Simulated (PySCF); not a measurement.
Gas-phase reaction: C₄H₈ (cyclic) + 2 Cl₂ → 2 t-C₂H₂Cl₂ + 2 H₂

Computed with PySCF (xtb for GFN2) and rigid-rotor harmonic-oscillator thermochemistry at 1 bar. † marks an energy on the PBE0/def2-TZVP geometry and frequencies; other levels use their own. 6-31G* has spherical d functions here. All species are closed-shell singlets. B3LYP is the form with VWN-RPA correlation.

```json
[
 {"level": "B3LYP/def2-TZVP†", "ΔH°(298 K), kJ": "?"},
 {"level": "GFN2-xTB", "ΔH°(298 K), kJ": "?"},
 {"level": "HF/6-31G*", "ΔH°(298 K), kJ": "-35"},
 {"level": "PBE/def2-SVP", "ΔH°(298 K), kJ": "?"},
 {"level": "PBE/def2-TZVP†", "ΔH°(298 K), kJ": "-22"},
 {"level": "PBE0/def2-QZVP†", "ΔH°(298 K), kJ": "4"},
 {"level": "r2SCAN/def2-TZVP†", "ΔH°(298 K), kJ": "-37"}
]
```

Some entries are withheld; supply them.


- B3LYP/def2-TZVP†, ΔH°(298 K), kJ: -31
- GFN2-xTB, ΔH°(298 K), kJ: 146
- PBE/def2-SVP, ΔH°(298 K), kJ: -20
